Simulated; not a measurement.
Input file for the program: R-BHLYP/def2-TZVPPD on H2S (SMILES S). Files ending in .json are basis or fitting sets from the Basis Set Exchange.

Input:
```yaml
crystal:
  periodic: [false, false, false]
  atoms:
    - {symbol: S, position_ang: [0.98363724, -0.35009246, 3.69882556]}
    - {symbol: H, position_ang: [-0.27011913, -0.36551878, 4.17865498]}
    - {symbol: H, position_ang: [0.56148294, -0.15258341, 2.43780707]}
basis:
  gaussian:
    orbitals: def2-TZVPPD.json
hamiltonian:
  xc: {name: BHLYP}
scf: {lower_state_search: off}
```

The head of its log:

```
WARN dft: RAYON_NUM_THREADS=2 ignored (pool sized by the plan → 2); use --threads N
Functional definition: BHLYP
these checks for a lower state are left out or cut short: stability, starts, cluster_reference, orbital_swaps, neighbouring_geometries, increment
integrals: 0.01 GiB planned
488 factors; their error is unknown
mean field: 0.19 GiB planned
mean field evaluation 1: about -10867.8390 eV, gradient 1.1e1 eV
mean field evaluation 2: about -10868.0808 eV, gradient 8.0e0 eV
```

### Question
What total energy does the run end on?

### Answer
-399.4019 hartree.
